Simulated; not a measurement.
This singlet lies 3.24 eV below the relaxed triplet at the level composite: frozen-core CCSD(T) with HF/cc-pVQZ and the correlation energy extrapolated as X^-3 from cc-pVTZ and cc-pVQZ, plus CCSDT(Q) minus CCSD(T) in cc-pVDZ.

Species: CH$_{2}$O, SMILES `C=O` (lower singlet) (charge 0, multiplicity 1).

**Question.** Give a relaxed geometry from B3LYP-D3(BJ)/def2-TZVP.

**Answer.** the end point of this relaxation (outside a Z-matrix the atoms follow the SMILES, hydrogens last).
Bonds (Å): C1–O2 1.199, C1–H3 1.108, C1–H4 1.108. Angles (°): O2–C1–H3 122.0, O2–C1–H4 122.1, H3–C1–H4 115.9.
